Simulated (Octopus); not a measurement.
# C2H3F (SMILES C=CF): a chain of runs, part 3 of 4

Octopus 16.4.

### Step 4. Energy and gradient at PZ81 LDA (scalar, in the pseudopotentials, sg15 potentials, box margin 4.5 angstrom, extra states 0, grid spacing 0.15 angstrom, mix field default) (run 13)

Contents of geometry.xyz:

```xyz
6

C     -0.543200     0.087083    -0.435083
C      0.483000    -0.005617     0.384317
F      0.959200    -1.181717     0.803217
H     -1.050900    -0.792617    -0.808883
H     -0.887200     1.064783    -0.741983
H      1.039100     0.828083     0.798417
```

On the command line:

```bash
$ OMP_NUM_THREADS=1 octopus > gs.log
```

The program printed:

```text
Version                : 16.4
************************** Calculation Mode **************************
Input: [CalculationMode = gs]
Input: [SpinComponents = unpolarized]
******************************* Space ********************************
Octopus will run in 3 dimension(s).
Octopus will treat the system as periodic in 0 dimension(s).
Input: [AllElectronType = no]
Input: [PseudopotentialSet = sg15]
Reading Coordinates from geometry.xyz
****************************** Species *******************************
  Species 'C'
    type             : pseudopotential
    file format      : UPF2
    valence charge   : 4.0
    atomic number    :   6
    form on file     : kleinman-bylander
    lmax             : 1
    llocal           : -1
    projectors per l : 2
    total projectors : 4
    application form : kleinman-bylander
    orbitals         :  0
    bound orbitals   :  0
  Species 'F'
    type             : pseudopotential
    file format      : UPF2
    valence charge   : 7.0
    atomic number    :   9
    form on file     : kleinman-bylander
    lmax             : 1
    llocal           : -1
    projectors per l : 2
    total projectors : 4
    application form : kleinman-bylander
    orbitals         :  0
    bound orbitals   :  0
  Species 'H'
    type             : pseudopotential
    file format      : UPF2
    valence charge   : 1.0
    atomic number    :   1
    form on file     : kleinman-bylander
    lmax             : 0
    llocal           : -1
    projectors per l : 2
    total projectors : 2
    application form : kleinman-bylander
    orbitals         :  0
    bound orbitals   :  0
***************************** Symmetries *****************************
Symmetry elements :
Symmetry group    : C1
Input: [CurvMethod = curv_affine]
Input: [DerivativesStencil = stencil_star]
Input: [SmearingFunction = semiconducting]
Input: [SymmetrizeDensity = no]
******************************* States *******************************
Total electronic charge  =       18.000
Number of states         =        9
States block-size        =        4
************************** Parallelization ***************************
Info: Octopus will run in *serial*
******************************** Grid ********************************
Simulation Box:
  Type = minimum
  Radius  [A] =   4.500
Main mesh:
  Spacing [A] = ( 0.150, 0.150, 0.150)    volume/point [A^3] =      0.00337
  # inner mesh =     208698
  # total mesh =     274186
  Grid Cutoff [eV] =  1671.245006    Grid Cutoff [Ry] =   122.834253
Input: [StatesPack = yes]
** Warning:
**   The XCFunctional that you selected does not match the one used
**   to generate the pseudopotentials.
Input: [StatesOrthogonalization = cholesky_serial]
**************************** Theory Level ****************************
Input: [TheoryLevel = kohn_sham]
Exchange-correlation:
  Exchange
    Slater exchange (LDA)
  Correlation
    Perdew & Zunger (Modified) (LDA)
****************************** Hartree *******************************
Input: [DressedOrbitals = no]
The chosen Poisson solver is 'interpolating scaling functions'
Input: [FilterPotentials = filter_TS]
Info: Pseudopotential for C
  Radii for localized parts:
    local part     =  1.2 A
    non-local part =  1.1 A
    orbitals       =  0.0 A
Info: Pseudopotential for F
  Radii for localized parts:
    local part     =  1.2 A
    non-local part =  1.1 A
    orbitals       =  0.0 A
Info: Pseudopotential for H
  Radii for localized parts:
    local part     =  1.0 A
    non-local part =  0.9 A
    orbitals       =  0.0 A
Input: [RelativisticCorrection = non_relativistic]
Input: [DFTULevel = dft_u_none]
Input: [MagneticConstrain = 0]
****************** Approximate memory requirements *******************
Mesh
  global  :       2.1 MiB
  local   :       8.4 MiB
  total   :      10.5 MiB
States
  real    :      18.8 MiB (par_kpoints + par_states + par_domains)
  complex :      37.7 MiB (par_kpoints + par_states + par_domains)
Info: Generating external potential
      done.
Input: [InteractionTiming = timing_exact]
Info: Octopus initialization completed.
Info: Starting calculation mode.
Info: Allocating ground state wave-functions
      Block       1 contains       4 states:       1 -       4
      Block       2 contains       4 states:       5 -       8
      Block       3 contains       1 states:       9 -       9
Info: Ground-state allocation done.
Info: Could not find 'restart/gs' directory for restart.
Info: No restart information will be read.
** Warning:
**   Unable to read wavefunctions.
**   Starting from scratch!
**************************** Eigensolver *****************************
Input: [Eigensolver = cg]
Input: [Preconditioner = pre_filter]
Input: [PreconditionerFilterFactor = 0.5000]
Input: [SubspaceDiagonalization = standard]
Input: [MixField = potential] (what to mix during SCF cycles)
Input: [MixingScheme = broyden]
Info: Mixing uses    4 steps and restarts after   20 steps.
Input: [LCAOStart = lcao_states]
Input: [LCAOScaleFactor = 1.000]
Input: [LCAOMaximumOrbitalRadius = 10.58 A]
** Warning:
**   The are no atomic orbitals available, cannot do LCAO.
Info: Unnormalized total charge =     17.999602
Info: Renormalized total charge =     18.000000
Info: Setting up Hamiltonian.
Orthogonalizing wavefunctions.
Info: Ground-state restart information will be written to 'restart/gs'.
Info: SCF using real wavefunctions.
Info: Starting SCF iteration.
*********************** SCF CYCLE ITER #    1 ************************
 etot  =  2.17531072E+03 abs_ev   =  2.16E+04 rel_ev   =  1.31E+01
 ediff =        7.99E+01 abs_dens =  3.16E+01 rel_dens =  1.75E+00
Converged eigenvectors: 0
#  State  Eigenvalue [eV]  Occupation    Error
      1        7.316575    2.000000   ( 2.7E+00)
      2       94.309338    2.000000   ( 4.8E+00)
      3       98.318033    2.000000   ( 5.2E+00)
      4      100.299143    2.000000   ( 5.3E+00)
      5      102.612138    2.000000   ( 5.3E+00)
      6      103.423256    2.000000   ( 5.2E+00)
      7      104.429894    2.000000   ( 5.3E+00)
      8      106.493726    2.000000   ( 5.2E+00)
      9      106.988096    2.000000   ( 5.2E+00)
                                                                     ^
*********************** SCF CYCLE ITER #    2 ************************
 etot  = -1.90736679E+03 abs_ev   =  2.59E+03 rel_ev   =  2.76E+00
 ediff =        1.50E+02 abs_dens =  3.27E+01 rel_dens =  1.82E+00
Converged eigenvectors: 0
#  State  Eigenvalue [eV]  Occupation    Error
      1      -83.605072    2.000000   ( 3.7E-01)
      2      -61.540226    2.000000   ( 8.7E-01)
      3      -59.701132    2.000000   ( 8.8E-01)
      4      -57.933728    2.000000   ( 9.7E-01)
      5      -55.268944    2.000000   ( 9.3E-01)
      6      -41.039716    2.000000   ( 9.5E-01)
      7      -40.230107    2.000000   ( 1.0E+00)
      8      -37.091635    2.000000   ( 1.0E+00)
      9      -32.212451    2.000000   ( 9.5E-01)
                                                                     ^
[eigenvalue tables of the cycles between left out]
*********************** SCF CYCLE ITER #    3 ************************
 etot  = -1.80918106E+03 abs_ev   =  1.59E+02 rel_ev   =  2.04E-01
 ediff =        3.61E+00 abs_dens =  3.55E+00 rel_dens =  1.97E-01
*********************** SCF CYCLE ITER #    4 ************************
 etot  = -1.62812468E+03 abs_ev   =  1.02E+02 rel_ev   =  1.50E-01
 ediff =        6.65E+00 abs_dens =  1.94E+00 rel_dens =  1.08E-01
*********************** SCF CYCLE ITER #    5 ************************
 etot  = -1.46996860E+03 abs_ev   =  1.05E+02 rel_ev   =  1.84E-01
 ediff =        5.81E+00 abs_dens =  1.10E+00 rel_dens =  6.12E-02
*********************** SCF CYCLE ITER #    6 ************************
 etot  = -1.28253904E+03 abs_ev   =  1.27E+02 rel_ev   =  2.86E-01
 ediff =        6.89E+00 abs_dens =  1.24E+00 rel_dens =  6.91E-02
*********************** SCF CYCLE ITER #    7 ************************
 etot  = -1.01163639E+03 abs_ev   =  1.83E+02 rel_ev   =  6.98E-01
 ediff =        9.96E+00 abs_dens =  1.83E+00 rel_dens =  1.02E-01
*********************** SCF CYCLE ITER #    8 ************************
 etot  = -1.00258499E+03 abs_ev   =  4.90E+00 rel_ev   =  1.91E-02
 ediff =        3.33E-01 abs_dens =  2.43E-01 rel_dens =  1.35E-02
*********************** SCF CYCLE ITER #    9 ************************
 etot  = -9.99796570E+02 abs_ev   =  5.78E-01 rel_ev   =  2.26E-03
 ediff =        1.02E-01 abs_dens =  5.01E-02 rel_dens =  2.78E-03
*********************** SCF CYCLE ITER #   10 ************************
 etot  = -1.00856107E+03 abs_ev   =  3.81E+00 rel_ev   =  1.46E-02
 ediff =        3.22E-01 abs_dens =  1.07E-01 rel_dens =  5.95E-03
*********************** SCF CYCLE ITER #   11 ************************
 etot  = -1.00569811E+03 abs_ev   =  3.26E+00 rel_ev   =  1.27E-02
 ediff =        1.05E-01 abs_dens =  8.09E-02 rel_dens =  4.50E-03
*********************** SCF CYCLE ITER #   12 ************************
 etot  = -1.00526978E+03 abs_ev   =  1.55E-01 rel_ev   =  6.06E-04
 ediff =        1.57E-02 abs_dens =  1.73E-02 rel_dens =  9.62E-04
*********************** SCF CYCLE ITER #   13 ************************
 etot  = -1.00170361E+03 abs_ev   =  1.48E+00 rel_ev   =  5.79E-03
 ediff =        1.31E-01 abs_dens =  6.51E-02 rel_dens =  3.62E-03
*********************** SCF CYCLE ITER #   14 ************************
 etot  = -1.00229184E+03 abs_ev   =  2.63E-01 rel_ev   =  1.03E-03
 ediff =        2.16E-02 abs_dens =  1.39E-02 rel_dens =  7.70E-04
*********************** SCF CYCLE ITER #   15 ************************
 etot  = -1.00252270E+03 abs_ev   =  7.69E-02 rel_ev   =  3.01E-04
 ediff =        8.48E-03 abs_dens =  8.28E-03 rel_dens =  4.60E-04
*********************** SCF CYCLE ITER #   16 ************************
 etot  = -1.00252257E+03 abs_ev   =  1.41E-02 rel_ev   =  5.52E-05
 ediff =        4.94E-06 abs_dens =  1.12E-03 rel_dens =  6.22E-05
*********************** SCF CYCLE ITER #   17 ************************
 etot  = -1.00248666E+03 abs_ev   =  1.49E-02 rel_ev   =  5.83E-05
 ediff =        1.32E-03 abs_dens =  6.53E-04 rel_dens =  3.63E-05
*********************** SCF CYCLE ITER #   18 ************************
 etot  = -1.00249931E+03 abs_ev   =  6.22E-03 rel_ev   =  2.43E-05
 ediff =        4.65E-04 abs_dens =  5.75E-04 rel_dens =  3.20E-05
*********************** SCF CYCLE ITER #   19 ************************
 etot  = -1.00249656E+03 abs_ev   =  1.96E-03 rel_ev   =  7.65E-06
 ediff =        1.01E-04 abs_dens =  2.31E-04 rel_dens =  1.28E-05
*********************** SCF CYCLE ITER #   20 ************************
 etot  = -1.00249883E+03 abs_ev   =  3.20E-03 rel_ev   =  1.25E-05
 ediff =        8.35E-05 abs_dens =  1.20E-04 rel_dens =  6.69E-06
*********************** SCF CYCLE ITER #   21 ************************
 etot  = -1.00250187E+03 abs_ev   =  1.56E-03 rel_ev   =  6.10E-06
 ediff =        1.12E-04 abs_dens =  7.56E-05 rel_dens =  4.20E-06
*********************** SCF CYCLE ITER #   22 ************************
 etot  = -1.00250174E+03 abs_ev   =  4.01E-05 rel_ev   =  1.57E-07
 ediff =        4.76E-06 abs_dens =  7.28E-06 rel_dens =  4.04E-07
Converged eigenvectors: 0
#  State  Eigenvalue [eV]  Occupation    Error
      1      -31.092299    2.000000   ( 1.1E-06)
      2      -19.227123    2.000000   ( 4.1E-07)
      3      -15.199111    2.000000   ( 3.5E-07)
      4      -13.256187    2.000000   ( 4.5E-07)
      5      -11.966816    2.000000   ( 3.9E-07)
      6      -11.382572    2.000000   ( 2.2E-07)
      7      -10.020424    2.000000   ( 2.9E-07)
      8       -8.937510    2.000000   ( 1.1E-06)
      9       -6.669368    2.000000   ( 2.8E-07)
                                                                     ^
*********************** SCF CYCLE ITER #   23 ************************
 etot  = -1.00250145E+03 abs_ev   =  3.10E-06 rel_ev   =  1.22E-08
 ediff =        1.07E-05 abs_dens =  1.30E-05 rel_dens =  7.24E-07
Converged eigenvectors: 0
#  State  Eigenvalue [eV]  Occupation    Error
      1      -31.092289    2.000000   ( 8.3E-07)
      2      -19.227125    2.000000   ( 5.8E-07)
      3      -15.199109    2.000000   ( 6.1E-07)
      4      -13.256178    2.000000   ( 6.1E-07)
      5      -11.966827    2.000000   ( 4.3E-07)
      6      -11.382563    2.000000   ( 3.0E-07)
      7      -10.020445    2.000000   ( 3.2E-07)
      8       -8.937500    2.000000   ( 1.0E-06)
      9       -6.669372    2.000000   ( 6.3E-07)
                                                                     ^
Info: SCF converged in   23 iterations
** Warning:
**   Some of the states are not fully converged!
Info: Number of matrix-vector products:       3324
Octopus emitted 4 warnings.
```

Run time: 1.8 min. Hardware: 1 thread of Intel Xeon Platinum 8375C at 2.90GHz (Ice Lake), shared host; peak memory 0.17 GiB.

(Part 3 of 4 ends here.)
